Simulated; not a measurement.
Molecular dynamics of BClH4O

input.yaml

```yaml
crystal:
  periodic: [false, false, false]
  atoms:
    - { symbol: B, position_ang: [-0.15509, 0.242485, 0.078704] }
    - { symbol: Cl, position_ang: [0.011296, 0.007797, 2.236779] }
    - { symbol: H, position_ang: [0.902661, -0.153901, -0.330034] }
    - { symbol: O, position_ang: [-1.395255, -0.087951, -0.368564] }
    - { symbol: H, position_ang: [-1.42989, -0.974154, -0.747257] }
    - { symbol: H, position_ang: [-0.098876, 1.564391, 0.221045] }
    - { symbol: H, position_ang: [-0.108647, 1.204534, 1.159128] }
basis:
  gaussian: { orbitals: def2-SVP }
hamiltonian:
  xc: r2scan
  dispersion: d4
md:
  timestep: 0.5
  n_steps: 200
  ensemble: nve
  temperature: 300.0
  initial_velocities: maxwell_boltzmann
  seed: 9748
```

Command:

```bash
$ dft run input.yaml --threads 2 --pin off --max-ram 3072MiB --backend cpu --events-out ev --progress --plain --runs-dir out
```

It starts at the highest image of a converged band. Of that band: The profile has 2 maxima (images 1, 6) with wells between them (image 3): this band takes more than one step, which may be the mechanism or a detour left from its start path. A vibrational analysis at the climbing image gives one clearly imaginary mode, 700i cm⁻¹: a first-order saddle point.

Output, in part (step lines, the closing report, with atoms numbered from 0):

```
md step     0: t =     0.00 fs  T =   300.0 K  F+E_penalty+E_count = -15302.98551620 eV  E_kin = 0.193890 eV  conserved = -15302.79162620 eV  (25 SCF iters)
md step     1: t =     0.50 fs  T =   291.2 K  F+E_penalty+E_count = -15302.97968196 eV  E_kin = 0.188178 eV  conserved = -15302.79150412 eV  (29 SCF iters)
md step     2: t =     1.00 fs  T =   268.1 K  F+E_penalty+E_count = -15302.96436254 eV  E_kin = 0.173256 eV  conserved = -15302.79110663 eV  (29 SCF iters)
md step     3: t =     1.50 fs  T =   240.0 K  F+E_penalty+E_count = -15302.94573450 eV  E_kin = 0.155093 eV  conserved = -15302.79064193 eV  (29 SCF iters)
md step     4: t =     2.00 fs  T =   217.3 K  F+E_penalty+E_count = -15302.93086547 eV  E_kin = 0.140459 eV  conserved = -15302.79040603 eV  (29 SCF iters)
md step     5: t =     2.50 fs  T =   205.5 K  F+E_penalty+E_count = -15302.92333297 eV  E_kin = 0.132794 eV  conserved = -15302.79053875 eV  (28 SCF iters)
md step     6: t =     3.00 fs  T =   201.6 K  F+E_penalty+E_count = -15302.92117641 eV  E_kin = 0.130278 eV  conserved = -15302.79089870 eV  (28 SCF iters)
md step     7: t =     3.50 fs  T =   197.6 K  F+E_penalty+E_count = -15302.91894160 eV  E_kin = 0.127736 eV  conserved = -15302.79120522 eV  (29 SCF iters)
[... lines left out ...]
Total energy: -15304.17357740 eV, -562.4180054281 hartree
Atom 0 at    -0.102367    -0.217898     0.357704 Å, force    -0.233808     0.115348     2.535874 eV/Å
Atom 1 at    -0.002175    -0.146411     2.234047 Å, force    -0.220061    -0.138467    -1.392737 eV/Å
Atom 2 at     0.961920    -0.293350    -0.152905 Å, force     0.176064     0.072051    -0.550291 eV/Å
Atom 3 at    -1.268388    -0.154607    -0.258145 Å, force    -0.072354    -0.263838    -1.185152 eV/Å
Atom 4 at    -2.160873    -0.327854     0.060240 Å, force     0.350175     0.215095     0.592221 eV/Å
Atom 5 at    -1.092518     7.094061    -2.212204 Å, force     0.136086    -0.127037     0.042794 eV/Å
Atom 6 at    -0.548586     6.586518    -2.040799 Å, force    -0.136103     0.126849    -0.042709 eV/Å
Dipole moment:    -0.395357    -0.081191    -0.222966 e Å
```

The steps, from the saved trajectory:

```tsv
time (fs)	T (K)	potential energy less start (eV)	conserved less start (meV/atom)
0	300	0.000	0.00
3	202	0.064	0.10
6	99	0.131	0.18
9	149	0.098	0.06
12	243	0.037	0.06
15	300	0.001	0.18
18	456	-0.101	0.06
21	618	-0.205	0.06
24	827	-0.340	0.12
27	1066	-0.495	0.08
30	1272	-0.628	0.05
33	1395	-0.707	0.13
36	1455	-0.745	0.13
39	1541	-0.802	0.00
42	1676	-0.889	0.11
45	1980	-1.085	0.17
48	2196	-1.225	0.03
51	2267	-1.271	-0.01
54	2197	-1.225	0.07
57	1888	-1.026	0.08
60	1550	-0.807	0.12
63	1380	-0.697	0.20
66	1534	-0.798	0.01
69	1755	-0.940	0.05
72	2013	-1.106	0.18
75	2237	-1.251	0.09
78	2400	-1.358	-0.08
81	2079	-1.150	0.04
84	1564	-0.816	0.14
87	1445	-0.739	0.14
90	1649	-0.871	0.12
93	1825	-0.985	0.04
96	1948	-1.065	-0.04
99	2055	-1.134	0.09
```

The run went to its last step. The conserved energy stayed within 0.23 meV per atom of its start (net change -0.087 meV per atom), so the integration is sound. The kinetic energy rose, since the run started high on the potential surface and went downhill. It ends in pieces (BClH2O + H2), so much of that is their flight and rotation, not heat. A run of 0.1 ps of so small a system gives no equilibrium averages. The orbitals stay closed-shell, which can raise the energy where a bond breaks towards radicals; this wasn't checked here.

Between its relaxed ends the band would form B1–H6, Cl2–H7 and break B1–Cl2, H6–H7. These pairs go: B1–H6 1.33 → 7.81 Å, Cl2–H7 1.61 → 7.99 Å, B1–Cl2 2.18 → 1.88 Å, H6–H7 1.00 → 0.76 Å. In the last frame they stand as before the step (other bonds may differ from the relaxed reactants and products). It ends as BClH2O + H2. Pairs count as bonded within 1.25 times the sum of covalent radii (0.12 Å more for H–H).

Last frame:

```xyz
7
Properties=species:S:1:pos:R:3
B -0.102 -0.218 0.358
Cl -0.002 -0.146 2.234
H 0.962 -0.293 -0.153
O -1.268 -0.155 -0.258
H -2.161 -0.328 0.060
H -1.093 7.094 -2.212
H -0.549 6.587 -2.041
```

The run took 4.5 min on 2 threads of Arm Neoverse V1, with other jobs on the host, peak memory 0.12 GiB.
